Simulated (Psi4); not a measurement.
# F2 (fluorine): CAM-B3LYP/cc-pVTZ

What is the vertical ionisation energy of F2 (fluorine) at CAM-B3LYP/cc-pVTZ? 

The calculation is run with Psi4 1.11.

4 further runs of the same task are left out: 4 that didn't finish.

**1. The system as given**

The species is F2 (2 atoms), meant as a singlet with charge 0. As SMILES, `FF`. Geometry: relaxed at PBE0-D4/def2-TZVP.

Bond lengths: F1–F2 1.376 Å.

**2. The energy at CAM-B3LYP/cc-pVTZ**

f2.in

```
memory 1600 MB

molecule {
  0 1
  F     -0.583900     0.212400    -0.295000
  F      0.583900    -0.212400     0.295000
  symmetry c1
  no_reorient
  no_com
}

set globals {
  basis cc-pVTZ
  reference rks
  puream true
  e_convergence 1e-09
  d_convergence 1e-08
  scf_type pk
  dft_radial_points 99
  dft_spherical_points 590
}

energy_value, wavefunction = energy('cam-b3lyp', return_wfn=True)
```

Command:

```console
$ psi4 -n 1 f2.in f2.out
```

f2.out:

```text
[...]
  Running in c1 symmetry.
[...]
  Nuclear repulsion =   31.159450748216873
[...]
  Multiplicity = 1
[...]
  Nalpha       = 9
  Nbeta        = 9
[...]
    Number of basis functions: 60
[...]
   @RKS iter   1:  -199.52363370551444   -3.20823e-01   4.15353e-03 DIIS/ADIIS
[...]
   @RKS iter   8:  -199.53995284535895   -2.84217e-14   6.71426e-10 DIIS
[...]
    Orbital Energies [Eh]
    ---------------------
    Doubly Occupied:
       1A    -24.864680     2A    -24.864651     3A     -1.450396
       4A     -1.180605     5A     -0.678288     6A     -0.625589
       7A     -0.625589     8A     -0.480965     9A     -0.480965
[...]
  @RKS Final Energy:  -199.53995284535895
   => Energetics <=
    Nuclear Repulsion Energy =             31.1594507482168730
    One-Electron Energy =                -340.2306241425798135
    Two-Electron Energy =                 125.0139497284807106
    DFT Exchange-Correlation Energy =     -15.4827291794767241
    Empirical Dispersion Energy =           0.0000000000000000
    VV10 Nonlocal Energy =                  0.0000000000000000
    Total Energy =                       -199.5399528453589255
[...]
 Multipole Moments:
 ------------------------------------------------------------------------------------
     Multipole            Electronic (a.u.)      Nuclear  (a.u.)        Total (a.u.)
 ------------------------------------------------------------------------------------
 L = 1.  Multiply by 2.5417464519 to convert [e a0] to [Debye]
 Dipole X            :         -0.0000000            0.0000000           -0.0000000
 Dipole Y            :          0.0000000            0.0000000            0.0000000
 Dipole Z            :         -0.0000000            0.0000000           -0.0000000
 Magnitude           :                                                    0.0000000
[...]
```

It took 5.7 s on 1 thread of Intel Xeon Platinum 8259CL at 2.50GHz (Skylake/Cascade Lake), shared host; peak memory 0.44 GiB.

**3. The doublet cation: energy and forces at UCAM-B3LYP/cc-pVTZ**

input.json

```json
{
 "schema_name": "qcschema_input",
 "schema_version": 1,
 "molecule": {
  "schema_name": "qcschema_molecule",
  "schema_version": 2,
  "symbols": ["F", "F"],
  "geometry": [-1.10341108, 0.40137783, -0.55746921, 1.10341108, -0.40137783, 0.55746921],
  "molecular_charge": 1,
  "molecular_multiplicity": 2,
  "fix_symmetry": "c1"
 },
 "driver": "gradient",
 "model": {
  "method": "cam-b3lyp",
  "basis": "cc-pVTZ"
 },
 "keywords": {
  "reference": "uks",
  "puream": true,
  "e_convergence": 1e-09,
  "d_convergence": 1e-08,
  "scf_type": "pk",
  "dft_radial_points": 99,
  "dft_spherical_points": 590,
  "maxiter": 100,
  "scf_properties": ["MAYER_INDICES", "MULLIKEN_CHARGES", "QUADRUPOLE"]
 }
}
```

Command:

```console
$ psi4 --qcschema input.json -n 1 --memory 1600MB
```

stdout:

```text
[...]
  Running in c1 symmetry.
[...]
  Nuclear repulsion =   31.159450805153512
[...]
  Multiplicity = 2
[...]
  Nalpha       = 9
  Nbeta        = 8
[...]
    Number of basis functions: 60
[...]
   @UKS iter   1:  -198.87473362368752    3.28077e-01   8.31926e-03 DIIS/ADIIS
[...]
   @UKS iter   9:  -198.95740947075919   -5.62750e-12   3.61023e-09 DIIS
[...]
   @S^2 Observed:                7.532020727E-01
[...]
  @UKS Final Energy:  -198.95740947075919
   => Energetics <=
    Nuclear Repulsion Energy =             31.1594508051535115
    One-Electron Energy =                -331.2630414104040710
    Two-Electron Energy =                 116.2703909192248943
    DFT Exchange-Correlation Energy =     -15.1242097847335035
    Empirical Dispersion Energy =           0.0000000000000000
    VV10 Nonlocal Energy =                  0.0000000000000000
    Total Energy =                       -198.9574094707591883
[...]
 Multipole Moments:
 ------------------------------------------------------------------------------------
     Multipole            Electronic (a.u.)      Nuclear  (a.u.)        Total (a.u.)
 ------------------------------------------------------------------------------------
 L = 1.  Multiply by 2.5417464519 to convert [e a0] to [Debye]
 Dipole X            :          0.0000000            0.0000000            0.0000000
 Dipole Y            :          0.0000000            0.0000000            0.0000000
 Dipole Z            :         -0.0000000            0.0000000           -0.0000000
 Magnitude           :                                                    0.0000000
 L = 2.  Multiply by 1.3450342976 to convert [e a0^2] to [Debye ang]
 Quadrupole XX       :        -33.9037769           30.4090577           -3.4947193
 Quadrupole XY       :          0.0000000           -0.0000000           -0.0000000
[...]
  Mulliken Charges: (a.u.)
   Center  Symbol    Alpha    Beta     Spin     Total
       1     F     4.50000  4.00000  0.50000  0.50000
       2     F     4.50000  4.00000  0.50000  0.50000
   Total alpha =  9.00000, Total beta =  8.00000, Total charge =  1.00000
  Mayer Bond Indices:
  Total Bond Index:
  Irrep: 1 Size: 2 x 2
                 1                   2
[...]
  -Total Gradient:
     Atom            X                  Y                   Z
    ------   -----------------  -----------------  -----------------
       1       -0.081791098256    -0.000000000000    -0.000000000000
       2        0.081791098256     0.000000000000    -0.000000000000
[...]
```

The result, in JSON:

```text
{
 "driver": "gradient",
 "model": {
  "method": "cam-b3lyp",
  "basis": "cc-pVTZ"
 },
 "success": true,
 "return_result": [-0.08179109825594733, -3.1199831304656076e-14, -5.256686597377524e-14, 0.08179109825589317, 6.869376179578372e-14, -1.7659286584492534e-14],
 "properties": {
  "calcinfo_nbasis": 60,
  "calcinfo_nmo": 60,
  "calcinfo_nalpha": 9,
  "calcinfo_nbeta": 8,
  "calcinfo_natom": 2,
  "nuclear_repulsion_energy": 31.15945080515351,
  "return_energy": -198.9574094707592,
  "return_gradient": [-0.08179109825594733, -3.1199831304656076e-14, -5.256686597377524e-14, 0.08179109825589317, 6.869376179578372e-14, -1.7659286584492534e-14],
  "scf_one_electron_energy": -331.26304141040407,
  "scf_two_electron_energy": 116.2703909192249,
  "scf_xc_energy": -15.124209784733504,
  "scf_dipole_moment": [5.454951768069094e-10, 2.550992772457084e-16, -8.206121879561514e-16],
  "scf_total_energy": -198.9574094707592,
  "scf_total_gradient": [-0.08179109825594733, -3.1199831304656076e-14, -5.256686597377524e-14, 0.08179109825589317, 6.869376179578372e-14, -1.7659286584492534e-14],
  "scf_iterations": 9
 }
}
```

Run time: 13 s. Hardware: 1 thread of Intel Xeon Platinum 8259CL at 2.50GHz (Skylake/Cascade Lake), shared host; peak memory 0.45 GiB.

**4. Summary of results**

At CAM-B3LYP/cc-pVTZ:

```
                                          quantity          value
                          singlet F2: total energy  -199.53995 Eh
                         singlet F2: dipole moment         0.00 D
                           singlet F2: HOMO energy      -13.09 eV
                           singlet F2: LUMO energy       -1.79 eV
                         singlet F2: HOMO–LUMO gap       11.29 eV
                      doublet cation: total energy  -198.95741 Eh
doublet cation: HOMO energy (highest over α and β)      -25.92 eV
 doublet cation: LUMO energy (lowest over α and β)      -18.66 eV
                              doublet cation: ⟨S²⟩          0.753
          doublet cation: largest force on an atom     4.206 eV/Å
vertical ionisation energy (to the doublet cation)      15.852 eV
```

The vertical ionisation energy comes to 15.85 eV (1529 kJ/mol). The negative HOMO energy of the first species, 13.09 eV, lies 2.76 eV below that difference.
